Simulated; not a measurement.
# BSiH (singlet): the correlation ladder at a displaced geometry (v2), cc-pVTZ

One table from this session's results is given with a row withheld; the runs are named, their logs left out.

Method: cc-pVTZ, core rule «outside noble gas», up to 6 orbitals frozen; program: unnamed code, Gaussian basis.

Plan: UHF; CCSD(T) on RHF; CCSD(T) on UHF; BCCD(T) on RHF; CCSDT(Q) on RHF; CASSCF and NEVPT2, 8 electrons in 9 orbitals.

13 further runs of the same task are left out: 6 that didn't finish, 7 set aside as unsound or not needed.

## The system

The geometry is a PBE0/def2-TZVP stationary point (not a proven minimum) with its atoms shifted at random (size 0.100 Å).

3 atoms, charge 0, spin multiplicity 1.

Atoms are counted from 1 here; the program's logs count them from 0.

Bond lengths: Si1–B2 2.034 Å, Si1–H3 1.522 Å. Angles: B2–Si1–H3 172.0°.

The first run:

Input file in.yaml:

```yaml
crystal:
  periodic: [false, false, false]
  atoms:
    - {symbol: Si, position_ang: [0.084376, 0.005225, 0.169228]}
    - {symbol: B, position_ang: [-0.080498, 0.013599, -1.857734]}
    - {symbol: H, position_ang: [-0.003878, -0.018825, 1.688506]}
basis:
  gaussian: {orbitals: cc-pVTZ}
magnetization: {spin_polarized: true, initial_magnetization: 0}
hamiltonian: {xc: hf}
output: {orbitals: {seedname: orbitals}}
```

On the command line:

```console
$ dft run in.yaml --threads 1 --pin off --events-out ev --progress --plain --max-ram 2393MiB
```

Among the steps run: UHF; CCSD(T) on RHF; CCSD(T) on UHF; BCCD(T) on RHF; CCSDT(Q) on RHF; CASSCF and NEVPT2, 8 electrons in 9 orbitals.

One of the session's tables, all rows but one given; the rest of the session is left out.

| method | from RCCSDT(Q) (kJ/mol) |
| --- | --- |
| RHF | +634.3 |
| UHF | +524.2 |
| RMP2 | +160.3 |
| UMP2 | +132.8 |
| RCCSD | +57.5 |
| UCCSD | +9.2 |
| RCCSD(T) | ? |
| UCCSD(T) | -25.3 |
| BCCD(T) | +18.3 |
| RCCSDT | +8.8 |
| RCCSDT(Q) | 0 |
| CASSCF valence | +350.4 |
| NEVPT2 valence | +96.5 |

**Question.** Estimate the row for RCCSD(T).

**Answer.** from RCCSDT(Q) (kJ/mol): +17.9. In the column «from RCCSDT(Q) (kJ/mol)» it lies between UCCSD (+9.2) and BCCD(T) (+18.3).

The program flags UCCSD(T) as in doubt (see the logs), so those rows may rest on another solution; read them beside their warnings.

To keep in mind: The determinant is far from a pure spin state, so its energy mixes those of several spin states (harmless only where they are near-degenerate, as at dissociation). The program flags UCCSD(T) as in doubt, so those rows may rest on another solution; read them beside their warnings. Warnings: restricted reference is unstable; spin contamination; coupled cluster took another determinant than the lowest; large T1 diagnostic. Restricted and unrestricted rows rest on different reference determinants; where their highest levels disagree by more than a few hundredths of an eV, they describe different states and don't form one ladder. Warnings in the runs' records: large orbital response.

Cost: 6 timed runs behind this (inputs of 3 atoms) took 4.3 to 59 s of wall time each (median 11 s), on one thread of Arm Neoverse V2. Of these: BCCD(T)/cc-pVTZ, 11 s; CCSD(T)/cc-pVTZ (2 runs), 12 to 53 s each; CCSDT(Q)/cc-pVTZ, 59 s. Each time covers all that its run computed. The hosts were shared, so the times are rough. The program was a development build.
